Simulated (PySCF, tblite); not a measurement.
**methoxymethyl formate (C3H6O3): a rotation path, then NMR shifts on frames**

Aim: move methoxymethyl formate (C3H6O3) (`COCOC=O`) away from its starting geometry and see how NMR shifts follow the geometry.

Computed with tblite 0.8.0 and PySCF 2.14.0, with density-fitted response routines of our own, on a single molecule in the gas phase. Atoms count from 0, in the outputs and in this text.

## 1. Starting geometry

12 atoms, charge 0, multiplicity 1; geometry from: GFN2-xTB.

Bonds of the start (Å): C0–O1 1.42, O1–C2 1.37, C2–O3 1.43, O3–C4 1.33, C4–O5 1.19, C0–H6 1.09, C0–H7 1.10, C0–H8 1.09, C2–H9 1.10, C2–H10 1.10, C4–H11 1.10.

## 2. A band between two rotamers with GFN2-xTB

The job: settings as JSON, then the geometry in Å.

```
{"job": {"kind": "neb", "xc": "GFN2-xTB", "basis": "xTB", "atoms": [1, 2, 3, 4], "turn": 120}, "charge": 0, "multiplicity": 1}
C     -1.811674    -0.543453    -0.129245
O     -0.837963     0.216597    -0.821835
C      0.086992     0.827800    -0.009585
O      0.953864    -0.122526     0.625770
C      2.171117    -0.283204     0.121301
O      2.667078     0.326222    -0.774396
H     -1.353044    -1.375709     0.411118
H     -2.362723     0.086605     0.577455
H     -2.489578    -0.925980    -0.888026
H      0.686288     1.487709    -0.646097
H     -0.386960     1.384384     0.814231
H      2.677800    -1.079132     0.693282
```

Level: GFN2-xTB climbing-image nudged elastic band, gas phase.

On the command line:

```bash
$ OMP_NUM_THREADS=1 python probes_run.py task.json out
```

This one command runs all jobs of the session in turn.

The program printed:

```text
image   E - E0 / eV
  0      -0.0000
  1       0.0068
  2       0.0184
  3       0.0284
  4       0.0334
  5       0.0326
  6       0.0245
  7       0.0101
  8      -0.0021
```

The final band, with the dihedral O1–C2–O3–C4:

| image | dihedral (°) | energy (eV) | energy (kcal/mol) |
| --- | --- | --- | --- |
| 0 | 102 | 0.000 | 0.0 |
| 1 | 124 | 0.007 | 0.2 |
| 2 | 144 | 0.018 | 0.4 |
| 3 | 164 | 0.028 | 0.7 |
| 4 | 182 | 0.033 | 0.8 |
| 5 | 201 | 0.033 | 0.8 |
| 6 | 221 | 0.024 | 0.6 |
| 7 | 240 | 0.010 | 0.2 |
| 8 | 258 | -0.002 | 0.0 |

## 3. NMR shieldings: image 0, PBE0/pcSseg-1

The job: settings as JSON, then the geometry in Å.

```
{"job": {"kind": "nmr", "xc": "PBE0", "basis": "pcSseg-1", "pop": false}, "charge": 0, "multiplicity": 1}
C     -1.811700    -0.543500    -0.129200
O     -0.838000     0.216600    -0.821800
C      0.087000     0.827800    -0.009600
O      0.953900    -0.122500     0.625800
C      2.171100    -0.283200     0.121300
O      2.667100     0.326200    -0.774400
H     -1.353000    -1.375700     0.411100
H     -2.362700     0.086600     0.577500
H     -2.489600    -0.926000    -0.888000
H      0.686300     1.487700    -0.646100
H     -0.387000     1.384400     0.814200
H      2.677800    -1.079100     0.693300
```

Method: GIAO PBE0/pcSseg-1 NMR shielding, non-relativistic, gas phase.

The program printed:

```text
coarse grid: 10240 points
cycle   1  E = -342.9409124545  dE =  9.873e-01  |g| = 9.600e-01  |ddm| = 2.908e+00
cycle   2  E = -342.5787353381  dE =  3.622e-01  |g| = 1.694e+00  |ddm| = 1.529e+00
cycle   3  E = -343.0922584004  dE = -5.135e-01  |g| = 2.933e-01  |ddm| = 1.109e+00
cycle   4  E = -343.1068165740  dE = -1.456e-02  |g| = 8.551e-02  |ddm| = 2.031e-01
cycle   5  E = -343.1080129552  dE = -1.196e-03  |g| = 1.251e-02  |ddm| = 4.379e-02
cycle   6  E = -343.1080390940  dE = -2.614e-05  |g| = 5.692e-03  |ddm| = 1.017e-02
cycle   7  E = -343.1080451446  dE = -6.051e-06  |g| = 1.409e-03  |ddm| = 3.736e-03
final grid: 99480 points
cycle   8  E = -343.1753427639  dE = -1.423e-05  |g| = 1.428e-02  |ddm| = 1.822e-02
cycle   9  E = -343.1752990500  dE =  4.371e-05  |g| = 2.139e-02  |ddm| = 1.678e-02
cycle  10  E = -343.1753767306  dE = -7.768e-05  |g| = 2.631e-03  |ddm| = 1.082e-02
cycle  11  E = -343.1753779876  dE = -1.257e-06  |g| = 3.735e-04  |ddm| = 1.512e-03
cycle  12  E = -343.1753780119  dE = -2.425e-08  |g| = 1.173e-04  |ddm| = 3.045e-04
cycle  13  E = -343.1753780148  dE = -2.929e-09  |g| = 2.091e-05  |ddm| = 8.708e-05
cycle  14  E = -343.1753780149  dE = -6.844e-11  |g| = 1.024e-05  |ddm| = 2.012e-05
converged SCF energy = -343.1753780149

GIAO shielding tensors (ppm)
atom      isotropic    diamagn.    paramagn.     s11        s22        s33       span
  0 C      127.695     246.042    -118.346     91.756    108.678    182.652     90.896
  1 O      271.331     395.555    -124.224    183.158    306.071    324.764    141.605
  2 C       97.010     244.729    -147.719     62.623     95.960    132.447     69.824
  3 O      100.190     401.861    -301.672    -91.474    155.225    236.818    328.292
  4 C       22.620     245.895    -223.275    -83.670     74.445     77.085    160.755
  5 O      -99.522     400.787    -500.309   -392.547   -219.804    313.785    706.332
  6 H       27.770      30.515      -2.745     23.392     26.651     33.268      9.876
  7 H       28.515      29.403      -0.888     24.996     26.464     34.085      9.089
  8 H       27.834      28.770      -0.936     24.085     25.707     33.709      9.624
  9 H       24.922      30.498      -5.576     20.771     25.302     28.694      7.923
 10 H       27.205      30.388      -3.182     22.668     27.272     31.676      9.009
 11 H       23.561      26.470      -2.909     19.082     24.001     27.602      8.519
```

It took 30 s on 1 thread, shared host.

The references, computed at this level on geometries of the same kind, shield at (ppm): ¹H TMS 31.72, ¹³C TMS 186.9, ¹⁷O H2O 336.1. Their shielding less the atom's gives the shift. The references are single molecules in the gas phase, so shifts against H2O, NH3, PH3, H3PO4 or CFCl3 are not on the usual liquid scales and can be off by tens of ppm. Each atom is listed at this fixed geometry, with no averaging over motion; a spectrum would average atoms that exchange fast.

| atoms | environment | σ (ppm) | δ (ppm) |
| --- | --- | --- | --- |
| C4 | ester carbonyl carbon | 22.6 | 164.3 |
| C2 | sp3 carbon bearing two oxygens | 97.0 | 89.9 |
| C0 | methyl carbon bonded to O | 127.7 | 59.2 |
| H11 | hydrogen on an ester carbonyl carbon | 23.56 | 8.16 |
| H9 | hydrogen on an sp3 carbon bearing two oxygens | 24.92 | 6.79 |
| H10 | hydrogen on an sp3 carbon bearing two oxygens | 27.21 | 4.51 |
| H6 | hydrogen on a methyl carbon bonded to O | 27.77 | 3.95 |
| H8 | hydrogen on a methyl carbon bonded to O | 27.83 | 3.88 |
| H7 | hydrogen on a methyl carbon bonded to O | 28.52 | 3.20 |
| O5 | ester carbonyl oxygen | -99.5 | 435.6 |
| O3 | ester alkoxy oxygen | 100.2 | 235.9 |
| O1 | ether oxygen | 271.3 | 64.7 |

## 4. NMR shieldings: image 2, PBE0/pcSseg-1

The job: settings as JSON, then the geometry in Å.

```
{"job": {"kind": "nmr", "xc": "PBE0", "basis": "pcSseg-1", "pop": false}, "charge": 0, "multiplicity": 1}
C     -1.910900    -0.505600    -0.059700
O     -0.982900     0.175600    -0.887000
C      0.104000     0.674300    -0.219900
O      0.948200    -0.394100     0.245600
C      2.253400    -0.188900     0.232700
O      2.818000     0.811800    -0.091600
H     -1.456700    -1.386900     0.398700
H     -2.286500     0.159600     0.724400
H     -2.730600    -0.807400    -0.706400
H      0.673700     1.297900    -0.918000
H     -0.184300     1.266500     0.665500
H      2.755800    -1.103500     0.589500
```

Level: GIAO PBE0/pcSseg-1 NMR shielding, non-relativistic, gas phase.

The program printed:

```text
coarse grid: 10240 points
cycle   1  E = -342.9409914712  dE =  9.920e-01  |g| = 9.589e-01  |ddm| = 2.904e+00
cycle   2  E = -342.5888844007  dE =  3.521e-01  |g| = 1.679e+00  |ddm| = 1.519e+00
cycle   3  E = -343.0919827987  dE = -5.031e-01  |g| = 2.882e-01  |ddm| = 1.098e+00
cycle   4  E = -343.1059850314  dE = -1.400e-02  |g| = 8.704e-02  |ddm| = 2.038e-01
cycle   5  E = -343.1072293035  dE = -1.244e-03  |g| = 1.270e-02  |ddm| = 4.498e-02
cycle   6  E = -343.1072573805  dE = -2.808e-05  |g| = 5.386e-03  |ddm| = 1.026e-02
cycle   7  E = -343.1072629412  dE = -5.561e-06  |g| = 1.330e-03  |ddm| = 3.495e-03
final grid: 99480 points
cycle   8  E = -343.1744658244  dE = -1.217e-05  |g| = 1.443e-02  |ddm| = 1.791e-02
cycle   9  E = -343.1744214811  dE =  4.434e-05  |g| = 2.158e-02  |ddm| = 1.700e-02
cycle  10  E = -343.1745005213  dE = -7.904e-05  |g| = 2.554e-03  |ddm| = 1.093e-02
cycle  11  E = -343.1745017039  dE = -1.183e-06  |g| = 3.861e-04  |ddm| = 1.474e-03
cycle  12  E = -343.1745017302  dE = -2.626e-08  |g| = 1.162e-04  |ddm| = 3.180e-04
cycle  13  E = -343.1745017331  dE = -2.900e-09  |g| = 1.843e-05  |ddm| = 8.544e-05
cycle  14  E = -343.1745017331  dE = -5.298e-11  |g| = 8.908e-06  |ddm| = 1.799e-05
converged SCF energy = -343.1745017331

GIAO shielding tensors (ppm)
atom      isotropic    diamagn.    paramagn.     s11        s22        s33       span
  0 C      127.076     245.928    -118.852     91.352    107.059    182.818     91.466
  1 O      284.908     394.432    -109.524    215.927    314.228    324.568    108.640
  2 C       92.859     244.376    -151.517     66.074     92.540    119.964     53.891
  3 O       99.020     402.763    -303.743    -79.827    158.122    218.763    298.590
  4 C       23.514     245.506    -221.992    -79.788     71.918     78.412    158.200
  5 O     -104.479     400.634    -505.113   -390.750   -226.489    303.802    694.552
  6 H       27.737      30.269      -2.532     23.403     26.635     33.171      9.768
  7 H       28.482      29.476      -0.994     25.069     26.400     33.977      8.909
  8 H       27.794      28.431      -0.637     24.147     25.607     33.627      9.480
  9 H       25.216      30.620      -5.403     20.142     26.058     29.449      9.307
 10 H       26.861      31.029      -4.168     22.713     27.249     30.622      7.908
 11 H       23.672      26.391      -2.719     19.202     24.030     27.785      8.583
```

Wall time 26 s (1 thread, shared host).

Key values: δ C4 163.4, C2 94.1, C0 59.8, O5 440.6, H11 8.04, H9 6.50 ppm.

## 5. Nuclear shieldings: image 4, PBE0/pcSseg-1

The job: settings as JSON, then the geometry in Å.

```
{"job": {"kind": "nmr", "xc": "PBE0", "basis": "pcSseg-1", "pop": false}, "charge": 0, "multiplicity": 1}
C     -1.877100    -0.485000     0.020200
O     -1.068100     0.180400    -0.935300
C      0.126300     0.634000    -0.448200
O      1.002500    -0.474300    -0.165900
C      2.178700    -0.178900     0.354500
O      2.578300     0.911200     0.635000
H     -1.397700    -1.399000     0.379600
H     -2.090600     0.173300     0.868300
H     -2.803400    -0.733200    -0.491000
H      0.586200     1.259200    -1.221900
H      0.017000     1.223200     0.478700
H      2.749100    -1.111600     0.499900
```

Method: GIAO PBE0/pcSseg-1 NMR shielding, non-relativistic, gas phase.

The program printed:

```text
coarse grid: 10240 points
cycle   1  E = -342.9414380801  dE =  9.917e-01  |g| = 9.596e-01  |ddm| = 2.905e+00
cycle   2  E = -342.5968688630  dE =  3.446e-01  |g| = 1.668e+00  |ddm| = 1.499e+00
cycle   3  E = -343.0930703679  dE = -4.962e-01  |g| = 2.818e-01  |ddm| = 1.076e+00
cycle   4  E = -343.1063889649  dE = -1.332e-02  |g| = 8.807e-02  |ddm| = 2.017e-01
cycle   5  E = -343.1076644811  dE = -1.276e-03  |g| = 1.300e-02  |ddm| = 4.580e-02
cycle   6  E = -343.1076943826  dE = -2.990e-05  |g| = 5.324e-03  |ddm| = 1.032e-02
cycle   7  E = -343.1076998474  dE = -5.465e-06  |g| = 1.303e-03  |ddm| = 3.421e-03
final grid: 99480 points
cycle   8  E = -343.1748467931  dE = -1.240e-05  |g| = 1.437e-02  |ddm| = 1.751e-02
cycle   9  E = -343.1748037381  dE =  4.305e-05  |g| = 2.137e-02  |ddm| = 1.679e-02
cycle  10  E = -343.1748813453  dE = -7.761e-05  |g| = 2.452e-03  |ddm| = 1.073e-02
cycle  11  E = -343.1748824381  dE = -1.093e-06  |g| = 3.994e-04  |ddm| = 1.420e-03
cycle  12  E = -343.1748824661  dE = -2.798e-08  |g| = 1.188e-04  |ddm| = 3.285e-04
cycle  13  E = -343.1748824691  dE = -2.997e-09  |g| = 1.794e-05  |ddm| = 8.657e-05
cycle  14  E = -343.1748824691  dE = -5.207e-11  |g| = 8.753e-06  |ddm| = 1.674e-05
converged SCF energy = -343.1748824691

GIAO shielding tensors (ppm)
atom      isotropic    diamagn.    paramagn.     s11        s22        s33       span
  0 C      127.545     246.227    -118.682     91.186    108.123    183.326     92.139
  1 O      293.576     393.945    -100.369    245.435    310.505    324.788     79.353
  2 C       89.494     244.539    -155.045     68.148     87.540    112.795     44.648
  3 O       98.322     402.316    -303.995    -63.653    155.855    202.763    266.415
  4 C       22.571     245.858    -223.287    -78.221     69.612     76.323    154.543
  5 O     -116.293     401.139    -517.432   -401.739   -242.747    295.607    697.346
  6 H       27.781      30.438      -2.657     23.582     26.599     33.162      9.581
  7 H       28.531      29.868      -1.337     25.285     26.342     33.965      8.680
  8 H       27.809      28.423      -0.615     24.120     25.651     33.655      9.535
  9 H       26.000      29.763      -3.763     21.467     26.949     29.584      8.117
 10 H       26.227      31.868      -5.640     21.812     27.826     29.044      7.233
 11 H       23.691      26.443      -2.751     19.358     23.801     27.915      8.557
```

Wall time 26 s (1 thread, shared host).

This run: δ C4 164.4, C2 97.4, C0 59.4, O5 452.4, H11 8.03, H9 5.72 ppm.

## 6. Shielding tensors: image 6, PBE0/pcSseg-1

The job: settings as JSON, then the geometry in Å.

```
{"job": {"kind": "nmr", "xc": "PBE0", "basis": "pcSseg-1", "pop": false}, "charge": 0, "multiplicity": 1}
C     -1.732900    -0.473700     0.111100
O     -1.102200     0.195700    -0.966900
C      0.140800     0.695400    -0.673200
O      1.103400    -0.362200    -0.511200
C      1.985800    -0.245400     0.466000
O      2.075800     0.650100     1.250800
H     -1.179500    -1.372700     0.396000
H     -1.824600     0.188400     0.978300
H     -2.722400    -0.751400    -0.242300
H      0.457300     1.298800    -1.530200
H      0.149200     1.301500     0.248200
H      2.650600    -1.125100     0.447400
```

Level: GIAO PBE0/pcSseg-1 NMR shielding, non-relativistic, gas phase.

The program printed:

```text
coarse grid: 10240 points
cycle   1  E = -342.9408924433  dE =  9.899e-01  |g| = 9.603e-01  |ddm| = 2.907e+00
cycle   2  E = -342.5953344805  dE =  3.456e-01  |g| = 1.671e+00  |ddm| = 1.497e+00
cycle   3  E = -343.0919433863  dE = -4.966e-01  |g| = 2.864e-01  |ddm| = 1.080e+00
cycle   4  E = -343.1058122739  dE = -1.387e-02  |g| = 8.750e-02  |ddm| = 2.058e-01
cycle   5  E = -343.1070733094  dE = -1.261e-03  |g| = 1.279e-02  |ddm| = 4.558e-02
cycle   6  E = -343.1071025257  dE = -2.922e-05  |g| = 5.197e-03  |ddm| = 1.019e-02
cycle   7  E = -343.1071077443  dE = -5.219e-06  |g| = 1.277e-03  |ddm| = 3.439e-03
final grid: 99480 points
cycle   8  E = -343.1744022702  dE = -1.311e-05  |g| = 1.443e-02  |ddm| = 1.816e-02
cycle   9  E = -343.1743583136  dE =  4.396e-05  |g| = 2.153e-02  |ddm| = 1.689e-02
cycle  10  E = -343.1744369820  dE = -7.867e-05  |g| = 2.471e-03  |ddm| = 1.084e-02
cycle  11  E = -343.1744380845  dE = -1.103e-06  |g| = 3.980e-04  |ddm| = 1.436e-03
cycle  12  E = -343.1744381124  dE = -2.782e-08  |g| = 1.204e-04  |ddm| = 3.327e-04
cycle  13  E = -343.1744381155  dE = -3.133e-09  |g| = 1.704e-05  |ddm| = 8.642e-05
cycle  14  E = -343.1744381155  dE = -4.559e-11  |g| = 8.494e-06  |ddm| = 1.553e-05
converged SCF energy = -343.1744381155

GIAO shielding tensors (ppm)
atom      isotropic    diamagn.    paramagn.     s11        s22        s33       span
  0 C      128.754     246.917    -118.164     91.835    110.806    183.620     91.785
  1 O      290.095     393.714    -103.618    240.455    303.076    326.754     86.299
  2 C       94.663     245.897    -151.234     65.541     92.456    125.992     60.451
  3 O      101.890     401.080    -299.190    -60.370    150.326    215.713    276.083
  4 C       22.226     246.615    -224.389    -81.182     71.245     76.613    157.795
  5 O     -103.126     401.264    -504.390   -399.052   -220.394    310.067    709.120
  6 H       27.987      31.015      -3.028     24.027     26.678     33.257      9.229
  7 H       28.597      30.377      -1.780     25.612     26.163     34.015      8.403
  8 H       27.882      28.670      -0.788     24.082     25.748     33.816      9.734
  9 H       26.449      29.052      -2.603     21.644     26.536     31.169      9.525
 10 H       25.350      31.873      -6.523     20.181     26.864     29.005      8.824
 11 H       23.583      26.573      -2.990     19.272     23.720     27.757      8.485
```

Run time: 28 s. Hardware: 1 thread, shared host.

In short: δ C4 164.7, C2 92.3, C0 58.2, O5 439.2, H11 8.13, H10 6.37 ppm.

## 7. Shielding tensors: image 8, PBE0/pcSseg-1

The job: settings as JSON, then the geometry in Å.

```
{"job": {"kind": "nmr", "xc": "PBE0", "basis": "pcSseg-1", "pop": false}, "charge": 0, "multiplicity": 1}
C     -1.546900    -0.459600     0.203600
O     -1.046500     0.151000    -0.973400
C      0.164200     0.785900    -0.827300
O      1.254300    -0.139000    -0.696200
C      1.750000    -0.349400     0.513800
O      1.417100     0.175900     1.533000
H     -0.947900    -1.329600     0.490100
H     -1.563300     0.250800     1.036200
H     -2.559100    -0.779400    -0.032300
H      0.346000     1.335300    -1.754700
H      0.179000     1.457600     0.047200
H      2.554300    -1.100200     0.434000
```

With the program's defaults for keys left out, this is: GIAO PBE0/pcSseg-1 NMR shielding, non-relativistic, gas phase.

The program printed:

```text
coarse grid: 10240 points
cycle   1  E = -342.9412231344  dE =  9.866e-01  |g| = 9.607e-01  |ddm| = 2.912e+00
cycle   2  E = -342.6005140450  dE =  3.407e-01  |g| = 1.664e+00  |ddm| = 1.461e+00
cycle   3  E = -343.0919907497  dE = -4.915e-01  |g| = 2.879e-01  |ddm| = 1.053e+00
cycle   4  E = -343.1060848870  dE = -1.409e-02  |g| = 8.616e-02  |ddm| = 2.059e-01
cycle   5  E = -343.1073077668  dE = -1.223e-03  |g| = 1.258e-02  |ddm| = 4.449e-02
cycle   6  E = -343.1073359880  dE = -2.822e-05  |g| = 5.094e-03  |ddm| = 9.993e-03
cycle   7  E = -343.1073409884  dE = -5.000e-06  |g| = 1.275e-03  |ddm| = 3.454e-03
final grid: 99480 points
cycle   8  E = -343.1748523681  dE = -1.639e-05  |g| = 1.448e-02  |ddm| = 1.968e-02
cycle   9  E = -343.1748084227  dE =  4.395e-05  |g| = 2.156e-02  |ddm| = 1.699e-02
cycle  10  E = -343.1748876315  dE = -7.921e-05  |g| = 2.551e-03  |ddm| = 1.076e-02
cycle  11  E = -343.1748888050  dE = -1.174e-06  |g| = 4.163e-04  |ddm| = 1.482e-03
cycle  12  E = -343.1748888354  dE = -3.037e-08  |g| = 1.283e-04  |ddm| = 3.453e-04
cycle  13  E = -343.1748888389  dE = -3.518e-09  |g| = 1.903e-05  |ddm| = 9.213e-05
cycle  14  E = -343.1748888389  dE = -5.411e-11  |g| = 9.892e-06  |ddm| = 1.733e-05
converged SCF energy = -343.1748888389

GIAO shielding tensors (ppm)
atom      isotropic    diamagn.    paramagn.     s11        s22        s33       span
  0 C      126.691     247.313    -120.621     92.026    108.897    179.152     87.126
  1 O      277.673     394.103    -116.430    211.813    295.625    325.581    113.769
  2 C       96.762     245.555    -148.793     62.127     94.925    133.236     71.110
  3 O       95.562     400.438    -304.877    -77.435    132.501    231.619    309.055
  4 C       20.013     247.455    -227.442    -85.549     69.771     75.817    161.366
  5 O      -95.054     402.324    -497.378   -384.912   -212.841    312.589    697.501
  6 H       28.155      31.576      -3.420     24.666     26.842     32.958      8.292
  7 H       28.355      30.687      -2.332     25.429     26.137     33.500      8.072
  8 H       27.885      28.970      -1.085     24.000     25.833     33.823      9.823
  9 H       26.591      28.767      -2.175     21.581     26.334     31.858     10.277
 10 H       25.424      31.355      -5.931     21.565     26.425     28.281      6.715
 11 H       23.413      26.713      -3.300     19.131     23.608     27.501      8.370
```

It took 30 s on 1 thread, shared host.

This run: δ C4 166.9, C2 90.2, C0 60.2, O5 431.1, H11 8.30, H10 6.29 ppm.

## 8. Side by side: NMR shifts

Shifts (ppm) of some atoms, chosen among heavy atoms and hydrogens apart, with basis size and wall time:

| frame | C4 | C2 | H9 | H10 | O5 | O3 | O1 | functions | time |
| --- | --- | --- | --- | --- | --- | --- | --- | --- | --- |
| image 0 | 164.3 | 89.9 | 6.79 | 4.51 | 435.6 | 235.9 | 64.7 | 132 | 30 s |
| image 2 | 163.4 | 94.1 | 6.50 | 4.86 | 440.6 | 237.1 | 51.2 | 132 | 26 s |
| image 4 | 164.4 | 97.4 | 5.72 | 5.49 | 452.4 | 237.8 | 42.5 | 132 | 26 s |
| image 6 | 164.7 | 92.3 | 5.27 | 6.37 | 439.2 | 234.2 | 46.0 | 132 | 28 s |
| image 8 | 166.9 | 90.2 | 5.13 | 6.29 | 431.1 | 240.5 | 58.4 | 132 | 30 s |

## 9. Summary of results

```
                                       quantity                                   value
                                        barrier      0.033 eV (0.8 kcal/mol) at image 4
                          end to end (GFN2-xTB)                               -0.002 eV
¹³C shifts against TMS (PBE0/pcSseg-1, image 0)                   164.3, 89.9, 59.2 ppm
 ¹H shifts against TMS (PBE0/pcSseg-1, image 0)  8.16, 6.79, 4.51, 3.95, 3.88, 3.20 ppm
¹⁷O shifts against H2O (PBE0/pcSseg-1, image 0)                  435.6, 235.9, 64.7 ppm
                       range of the shift of O1                        42.5 to 64.7 ppm
```

In words: Along the band the dihedral turns by 156°, and the top (dihedral 182°) lies 0.8 kcal/mol above the start (GFN2-xTB, rough), so at room temperature this motion is fast. The top was not checked by a frequency run. Shifts at one fixed geometry are not the observed spectrum, which averages over the motion. In the first frame run (image 0): The largest span, 706 ppm, is at O5, where the paramagnetic term is -500 ppm. Across the 5 runs the shift of O1 moves most, between 42.5 (image 4) and 64.7 ppm (image 0).
